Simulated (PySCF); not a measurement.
# SiH⁻ (triplet): spin, charge, geometry and surroundings, part 2 of 4

PySCF 2.14.0; each run moves one setting of the base script, with the edits that it forces. The steps go on from the part before.

**4. Bond 1.633 Å**

Run 2 changes bond length: 1.458 Å → 1.633 Å.

Contents of input.py:

```python
from pyscf import gto, scf, mcscf

mol = gto.M(
    atom='Si 0 0 0; H 0 0 1.633',
    basis='cc-pvtz-dk',
    charge=-1,
    spin=2,
    verbose=4,
)
mf = scf.ROHF(mol)
mf = mf.sfx2c1e()
mf.kernel()
mc = mcscf.CASCI(mf, 3, 2)
mc.kernel()
mc.analyze()
mf.dip_moment()
print('orbital energies (hartree):', mf.mo_energy[..., max(0, mol.nelec[1]-3):mol.nelec[0]+3].round(4))
```

Command:

```console
$ OMP_NUM_THREADS=1 python input.py
```

Log:

```text
[... 11 set-up lines left out, the same as in an earlier log ...]
[INPUT]  2 H      0.000000000000   0.000000000000   1.633000000000 AA    0.000000000000   0.000000000000   3.085922761415 Bohr   0.0
[... 1 set-up line left out, the same as in an earlier log ...]
nuclear repulsion = 4.53673052840171
[... 26 set-up lines left out, the same as in an earlier log ...]
init E= -289.708158992749
  HOMO = -0.061382862691479  LUMO = 0.123479657897175  gap/eV = 5.03037
cycle= 1 E= -290.044667090935  delta_E= -0.337  |g|= 0.109  |ddm|= 0.861
  HOMO = 0.146482851350415  LUMO = 0.365898704547861  gap/eV = 5.97061
cycle= 2 E= -290.05258159281  delta_E= -0.00791  |g|= 0.0291  |ddm|= 0.225
  HOMO = 0.128356837607008  LUMO = 0.357144823666334  gap/eV = 6.22564
cycle= 3 E= -290.053200029744  delta_E= -0.000618  |g|= 0.00902  |ddm|= 0.0581
  HOMO = 0.131777710573117  LUMO = 0.359221711890763  gap/eV = 6.18907
cycle= 4 E= -290.05324601699  delta_E= -4.6e-05  |g|= 0.00162  |ddm|= 0.0148
  HOMO = 0.132421635260014  LUMO = 0.359735922482658  gap/eV = 6.18554
cycle= 5 E= -290.053248455155  delta_E= -2.44e-06  |g|= 0.000269  |ddm|= 0.00405
  HOMO = 0.132434395012391  LUMO = 0.35976559325096  gap/eV = 6.18600
cycle= 6 E= -290.05324852813  delta_E= -7.3e-08  |g|= 4.95e-05  |ddm|= 0.000729
  HOMO = 0.132430228903968  LUMO = 0.359762121079564  gap/eV = 6.18602
cycle= 7 E= -290.05324853104  delta_E= -2.91e-09  |g|= 1.1e-05  |ddm|= 0.000153
  HOMO = 0.132431013834398  LUMO = 0.35976185177029  gap/eV = 6.18599
cycle= 8 E= -290.053248531204  delta_E= -1.64e-10  |g|= 2.57e-06  |ddm|= 4.41e-05
  HOMO = 0.13243010881763  LUMO = 0.359761567822972  gap/eV = 6.18600
Extra cycle  E= -290.053248531213  delta_E= -9.15e-12  |g|= 1.1e-06  |ddm|= 6.81e-06
converged SCF energy = -290.053248531213

******** <class 'pyscf.mcscf.casci.CASCI'> ********
CAS (2e+0e, 3o), ncore = 7, nvir = 38
natorb = False
canonicalization = True
sorting_mo_energy = False
******** <class 'pyscf.fci.direct_spin1.FCISolver'> ********
max. cycles = 200
conv_tol = 1e-08
davidson only = False
linear dependence = 1e-12
level shift = 0.001
max iter space = 12
nroots = 1
pspace_size = 400
spin = None
Density matrix diagonal elements [1.00000000e+00 1.00000000e+00 2.85983398e-24]
CASCI converged
CASCI E = -290.053248531213  E(CI) = -0.350606124105525  S^2 = 2.0000000
Natural occ [ 1.00000000e+00  1.00000000e+00 -2.84015337e-24]
Natural orbital (expansion on meta-Lowdin AOs) in CAS space
               #1        #2        #3
0 Si 1s         -0.00000   0.00000   0.00002
0 Si 2s          0.00000  -0.00000  -0.00100
0 Si 3s          0.00000  -0.00000  -0.21717
0 Si 4s         -0.00000   0.00000   0.00559
0 Si 5s         -0.00000   0.00000   0.08003
0 Si 2px        -0.00110  -0.00029   0.00000
0 Si 2py         0.00029  -0.00110   0.00000
0 Si 2pz         0.00000  -0.00000   0.00040
0 Si 3px         0.95387   0.25101   0.00000
0 Si 3py        -0.25101   0.95387  -0.00000
0 Si 3pz         0.00000   0.00000  -0.56247
0 Si 4px        -0.15813  -0.04161   0.00000
0 Si 4py         0.04161  -0.15813   0.00000
0 Si 4pz        -0.00000  -0.00000   0.35746
0 Si 5px         0.01024   0.00269   0.00000
0 Si 5py        -0.00269   0.01024  -0.00000
0 Si 5pz        -0.00000   0.00000   0.02644
0 Si 3dxy       -0.00000  -0.00000   0.00000
0 Si 3dyz       -0.00161   0.00613   0.00000
0 Si 3dz^2      -0.00000   0.00000   0.12039
0 Si 3dxz        0.00613   0.00161  -0.00000
0 Si 3dx2-y2    -0.00000   0.00000  -0.00000
0 Si 4dxy        0.00000   0.00000  -0.00000
0 Si 4dyz        0.00011  -0.00043  -0.00000
0 Si 4dz^2       0.00000  -0.00000  -0.10122
0 Si 4dxz       -0.00043  -0.00011   0.00000
0 Si 4dx2-y2     0.00000  -0.00000  -0.00000
0 Si 4f-3        0.00000   0.00000  -0.00000
0 Si 4f-2        0.00000   0.00000   0.00000
0 Si 4f-1        0.00114  -0.00431  -0.00000
0 Si 4f+0       -0.00000  -0.00000  -0.04120
0 Si 4f+1       -0.00431  -0.00114  -0.00000
0 Si 4f+2        0.00000  -0.00000   0.00000
0 Si 4f+3        0.00000  -0.00000  -0.00000
1 H 1s          -0.00000   0.00000   0.45266
1 H 2s           0.00000  -0.00000  -0.48519
1 H 3s           0.00000  -0.00000  -0.17230
1 H 2px          0.01342   0.00353  -0.00000
1 H 2py         -0.00353   0.01342  -0.00000
1 H 2pz          0.00000   0.00000  -0.02787
1 H 3px          0.00051   0.00013  -0.00000
1 H 3py         -0.00013   0.00051  -0.00000
1 H 3pz         -0.00000   0.00000   0.04525
1 H 3dxy        -0.00000   0.00000   0.00000
1 H 3dyz        -0.00120   0.00457  -0.00000
1 H 3dz^2       -0.00000   0.00000   0.04789
1 H 3dxz         0.00457   0.00120   0.00000
1 H 3dx2-y2      0.00000   0.00000  -0.00000
<mo_coeff-mcscf|mo_coeff-hf>  1      1        1.00000000
<mo_coeff-mcscf|mo_coeff-hf>  2      2        1.00000000
<mo_coeff-mcscf|mo_coeff-hf>  3      3        0.99999346
<mo_coeff-mcscf|mo_coeff-hf>  4      4        0.99999346
<mo_coeff-mcscf|mo_coeff-hf>  5      5        1.00000000
<mo_coeff-mcscf|mo_coeff-hf>  6      6        1.00000000
<mo_coeff-mcscf|mo_coeff-hf>  7      7        1.00000000
<mo_coeff-mcscf|mo_coeff-hf>  8      8        1.00000000
<mo_coeff-mcscf|mo_coeff-hf>  9      9        1.00000000
<mo_coeff-mcscf|mo_coeff-hf>  10     10       1.00000000
<mo_coeff-mcscf|mo_coeff-hf>  11     11       1.00000000
<mo_coeff-mcscf|mo_coeff-hf>  12     12       1.00000000
<mo_coeff-mcscf|mo_coeff-hf>  13     13       0.99999999
<mo_coeff-mcscf|mo_coeff-hf>  14     14       0.99999999
<mo_coeff-mcscf|mo_coeff-hf>  15     15       1.00000000
<mo_coeff-mcscf|mo_coeff-hf>  16     16       1.00000000
<mo_coeff-mcscf|mo_coeff-hf>  17     17       0.99999999
<mo_coeff-mcscf|mo_coeff-hf>  18     18       0.99999999
<mo_coeff-mcscf|mo_coeff-hf>  19     19       1.00000000
<mo_coeff-mcscf|mo_coeff-hf>  20     20       1.00000000
<mo_coeff-mcscf|mo_coeff-hf>  21     21       0.99999999
<mo_coeff-mcscf|mo_coeff-hf>  22     22       0.99999999
<mo_coeff-mcscf|mo_coeff-hf>  23     23       1.00000000
<mo_coeff-mcscf|mo_coeff-hf>  24     24       1.00000000
<mo_coeff-mcscf|mo_coeff-hf>  25     25       1.00000000
<mo_coeff-mcscf|mo_coeff-hf>  26     26       0.99999992
<mo_coeff-mcscf|mo_coeff-hf>  27     27       0.99999992
<mo_coeff-mcscf|mo_coeff-hf>  28     28       0.99999998
<mo_coeff-mcscf|mo_coeff-hf>  29     29       0.99999998
<mo_coeff-mcscf|mo_coeff-hf>  30     30       1.00000000
<mo_coeff-mcscf|mo_coeff-hf>  31     31       1.00000000
<mo_coeff-mcscf|mo_coeff-hf>  32     32       1.00000000
<mo_coeff-mcscf|mo_coeff-hf>  33     33       1.00000000
<mo_coeff-mcscf|mo_coeff-hf>  34     34       1.00000000
<mo_coeff-mcscf|mo_coeff-hf>  35     35       1.00000000
<mo_coeff-mcscf|mo_coeff-hf>  36     36       1.00000000
<mo_coeff-mcscf|mo_coeff-hf>  37     37       1.00000000
<mo_coeff-mcscf|mo_coeff-hf>  38     38       1.00000000
<mo_coeff-mcscf|mo_coeff-hf>  39     39       1.00000000
<mo_coeff-mcscf|mo_coeff-hf>  40     40       1.00000000
<mo_coeff-mcscf|mo_coeff-hf>  41     41       0.99999999
<mo_coeff-mcscf|mo_coeff-hf>  42     42       0.99999999
<mo_coeff-mcscf|mo_coeff-hf>  43     43       0.99999996
<mo_coeff-mcscf|mo_coeff-hf>  44     44       0.99999996
<mo_coeff-mcscf|mo_coeff-hf>  45     45       1.00000000
<mo_coeff-mcscf|mo_coeff-hf>  46     46       0.99999998
<mo_coeff-mcscf|mo_coeff-hf>  47     47       0.99999998
<mo_coeff-mcscf|mo_coeff-hf>  48     48       1.00000000
** Largest CI components **
  [alpha occ-orbitals] [beta occ-orbitals]            CI coefficient
  [0 1]                []                              1.000000000000
 ** Mulliken pop on meta-lowdin orthogonal AOs  **
 ** Mulliken pop  **
pop of  0 Si 1s           2.00000
pop of  0 Si 2s           1.99999
pop of  0 Si 3s           1.82203
pop of  0 Si 4s           0.01598
pop of  0 Si 5s           0.00014
pop of  0 Si 2px          2.00000
pop of  0 Si 2py          2.00000
pop of  0 Si 2pz          2.00000
pop of  0 Si 3px          0.97288
pop of  0 Si 3py          0.97288
pop of  0 Si 3pz          0.94394
pop of  0 Si 4px          0.02674
pop of  0 Si 4py          0.02674
pop of  0 Si 4pz          0.00394
pop of  0 Si 5px          0.00011
pop of  0 Si 5py          0.00011
pop of  0 Si 5pz          0.00038
pop of  0 Si 3dxy         0.00000
pop of  0 Si 3dyz         0.00004
pop of  0 Si 3dz^2        0.01331
pop of  0 Si 3dxz         0.00004
pop of  0 Si 3dx2-y2      0.00000
pop of  0 Si 4dxy         0.00000
pop of  0 Si 4dyz         0.00000
pop of  0 Si 4dz^2        0.00033
pop of  0 Si 4dxz         0.00000
pop of  0 Si 4dx2-y2      0.00000
pop of  0 Si 4f-3         0.00000
pop of  0 Si 4f-2         0.00000
pop of  0 Si 4f-1         0.00002
pop of  0 Si 4f+0         0.00008
pop of  0 Si 4f+1         0.00002
pop of  0 Si 4f+2         0.00000
pop of  0 Si 4f+3         0.00000
pop of  1 H 1s            1.19232
pop of  1 H 2s            0.00302
pop of  1 H 3s            0.00253
pop of  1 H 2px           0.00019
pop of  1 H 2py           0.00019
pop of  1 H 2pz           0.00160
pop of  1 H 3px           0.00000
pop of  1 H 3py           0.00000
pop of  1 H 3pz           0.00014
pop of  1 H 3dxy          0.00000
pop of  1 H 3dyz          0.00002
pop of  1 H 3dz^2         0.00029
pop of  1 H 3dxz          0.00002
pop of  1 H 3dx2-y2       0.00000
 ** Mulliken atomic charges  **
charge of    0Si =     -0.79967
charge of    1H =     -0.20033
Mulliken spin population analysis on meta-Lowdin AOs:
 ** Mulliken pop on meta-lowdin orthogonal AOs  **
 ** Mulliken pop  **
pop of  0 Si 1s           0.00000
pop of  0 Si 2s           0.00000
pop of  0 Si 3s          -0.00000
pop of  0 Si 4s          -0.00000
pop of  0 Si 5s           0.00000
pop of  0 Si 2px          0.00000
pop of  0 Si 2py          0.00000
pop of  0 Si 2pz          0.00000
pop of  0 Si 3px          0.97288
pop of  0 Si 3py          0.97288
pop of  0 Si 3pz          0.00000
pop of  0 Si 4px          0.02674
pop of  0 Si 4py          0.02674
pop of  0 Si 4pz          0.00000
pop of  0 Si 5px          0.00011
pop of  0 Si 5py          0.00011
pop of  0 Si 5pz         -0.00000
pop of  0 Si 3dxy         0.00000
pop of  0 Si 3dyz         0.00004
pop of  0 Si 3dz^2        0.00000
pop of  0 Si 3dxz         0.00004
pop of  0 Si 3dx2-y2      0.00000
pop of  0 Si 4dxy         0.00000
pop of  0 Si 4dyz         0.00000
pop of  0 Si 4dz^2       -0.00000
pop of  0 Si 4dxz         0.00000
pop of  0 Si 4dx2-y2      0.00000
pop of  0 Si 4f-3         0.00000
pop of  0 Si 4f-2         0.00000
pop of  0 Si 4f-1         0.00002
pop of  0 Si 4f+0        -0.00000
pop of  0 Si 4f+1         0.00002
pop of  0 Si 4f+2         0.00000
pop of  0 Si 4f+3         0.00000
pop of  1 H 1s           -0.00000
pop of  1 H 2s            0.00000
pop of  1 H 3s            0.00000
pop of  1 H 2px           0.00019
pop of  1 H 2py           0.00019
pop of  1 H 2pz          -0.00000
pop of  1 H 3px           0.00000
pop of  1 H 3py           0.00000
pop of  1 H 3pz          -0.00000
pop of  1 H 3dxy          0.00000
pop of  1 H 3dyz          0.00002
pop of  1 H 3dz^2         0.00000
pop of  1 H 3dxz          0.00002
pop of  1 H 3dx2-y2       0.00000
 ** Mulliken atomic charges  **
charge of    0Si =     12.00043
charge of    1H =      0.99957
spop of 0 Si 1s         0.00000
spop of 0 Si 2s         0.00000
spop of 0 Si 3s        -0.00000
spop of 0 Si 4s        -0.00000
spop of 0 Si 5s         0.00000
spop of 0 Si 2px        0.00000
spop of 0 Si 2py        0.00000
spop of 0 Si 2pz        0.00000
spop of 0 Si 3px        0.97288
spop of 0 Si 3py        0.97288
spop of 0 Si 3pz        0.00000
spop of 0 Si 4px        0.02674
spop of 0 Si 4py        0.02674
spop of 0 Si 4pz        0.00000
spop of 0 Si 5px        0.00011
spop of 0 Si 5py        0.00011
spop of 0 Si 5pz       -0.00000
spop of 0 Si 3dxy       0.00000
spop of 0 Si 3dyz       0.00004
spop of 0 Si 3dz^2      0.00000
spop of 0 Si 3dxz       0.00004
spop of 0 Si 3dx2-y2    0.00000
spop of 0 Si 4dxy       0.00000
spop of 0 Si 4dyz       0.00000
spop of 0 Si 4dz^2     -0.00000
spop of 0 Si 4dxz       0.00000
spop of 0 Si 4dx2-y2    0.00000
spop of 0 Si 4f-3       0.00000
spop of 0 Si 4f-2       0.00000
spop of 0 Si 4f-1       0.00002
spop of 0 Si 4f+0      -0.00000
spop of 0 Si 4f+1       0.00002
spop of 0 Si 4f+2       0.00000
spop of 0 Si 4f+3       0.00000
spop of 1 H 1s         -0.00000
spop of 1 H 2s          0.00000
spop of 1 H 3s          0.00000
spop of 1 H 2px         0.00019
spop of 1 H 2py         0.00019
spop of 1 H 2pz        -0.00000
spop of 1 H 3px         0.00000
spop of 1 H 3py         0.00000
spop of 1 H 3pz        -0.00000
spop of 1 H 3dxy        0.00000
spop of 1 H 3dyz        0.00002
spop of 1 H 3dz^2       0.00000
spop of 1 H 3dxz        0.00002
spop of 1 H 3dx2-y2     0.00000
Mulliken atomic spins:
spin of  0Si =      1.99957
spin of  1H =      0.00043
Dipole moment(X, Y, Z, Debye): -0.00000, -0.00000, -0.68425
orbital energies (hartree): [-3.9656 -0.3543 -0.124   0.1324  0.1324  0.3598  0.5005  0.5745]
```

It took 0.98 s on 1 thread of Intel Xeon Platinum 8488C, shared host.

This run: E(SCF) = -290.053249 Eh (-0.0432 eV from the base), 8 cycles, E(CAS) − E(SCF) = 0.00000 Eh.

Natural occupations of the active orbitals: 1.00, 1.00, 0.00. All lie within 0.1 of a whole number.

[end of part 2 of 4]
